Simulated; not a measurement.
A nudged elastic band was laid between two geometries of C$_{2}$H$_{3}$ClFNO (9 atoms, charge 0, multiplicity 1).

All numbers below come from an electronic-structure code, RKS BLYP-D4/def2-SVP.

```yaml
movable_images: 5
climbing_image: yes
spring: 5.0 eV/Å²
optimiser: quadratic models (default)
start_path: IDPP
force_threshold: 0.03 eV/Å
iteration_limit: 60
end_points: relaxed
```

First end point:

```xyz
9
Properties=species:S:1:pos:R:3
N 0.506 -1.029 -1.142
C 0.249 -0.476 -0.022
O 0.710 -0.963 1.156
C -0.594 0.779 0.204
F -1.246 1.106 -0.959
Cl 0.482 2.156 0.714
H 0.059 -0.509 -1.913
H 1.255 -1.748 0.928
H -1.332 0.639 1.017
```

Last end point:

```xyz
9
Properties=species:S:1:pos:R:3
N 0.122 -1.285 -1.275
C 0.265 -0.648 -0.182
O 1.007 -1.164 0.832
C -0.462 0.665 0.158
F -0.974 1.236 -0.972
Cl 0.695 1.842 0.982
H -0.500 -0.760 -1.908
H 1.216 -0.439 1.461
H -1.282 0.506 0.888
```

(1) What changes between the two ends?

(2) Give the energies along the band, and the barrier.

(3) What is the geometry of the highest image?

(4) What are the harmonic wavenumbers there?

## Answers

(1) No bond is made or broken. The dihedral N1–C2–O3–H8 goes from 2 to 164°.

(2) The run converged. The highest image is number 3 of 0 to 6, 9.4 kcal/mol above the first end and 5.1 kcal/mol above the last; the last end lies 4.3 kcal/mol above the first. A vibrational analysis at the climbing image gives one clearly imaginary mode, 509i cm⁻¹: a first-order saddle point.

```json
{"image": "0", "path coordinate (Å)": "0.00", "energy (kcal/mol)": "0.0", "dihedral N1–C2–O3–H8 (°)": "2"}
{"image": "1", "path coordinate (Å)": "0.39", "energy (kcal/mol)": "1.9", "dihedral N1–C2–O3–H8 (°)": "21"}
{"image": "2", "path coordinate (Å)": "0.79", "energy (kcal/mol)": "6.7", "dihedral N1–C2–O3–H8 (°)": "54"}
{"image": "3", "path coordinate (Å)": "1.18", "energy (kcal/mol)": "9.4", "dihedral N1–C2–O3–H8 (°)": "91"}
{"image": "4", "path coordinate (Å)": "1.54", "energy (kcal/mol)": "7.6", "dihedral N1–C2–O3–H8 (°)": "121"}
{"image": "5", "path coordinate (Å)": "1.89", "energy (kcal/mol)": "4.9", "dihedral N1–C2–O3–H8 (°)": "149"}
{"image": "6", "path coordinate (Å)": "2.24", "energy (kcal/mol)": "4.3", "dihedral N1–C2–O3–H8 (°)": "164"}
```

(3) 
```xyz
9
Properties=species:S:1:pos:R:3
N 0.106 -1.217 -1.213
C 0.088 -0.628 -0.087
O 0.520 -1.237 1.069
C -0.467 0.771 0.178
F -1.050 1.291 -0.949
Cl 0.924 1.846 0.706
H -0.311 -0.595 -1.929
H 1.472 -1.055 1.195
H -1.194 0.778 1.014
```

(4) 509i, 90, 191, 292, 343, 467, 526, 643, 732, 868, 917, 1027, 1076, 1149, 1199, 1270, 1347, 1700, 3019, 3347, 3664 cm⁻¹.

The run took 2.2 min on 2 threads of Arm Neoverse N1, on a shared host, peak memory 0.14 GiB.
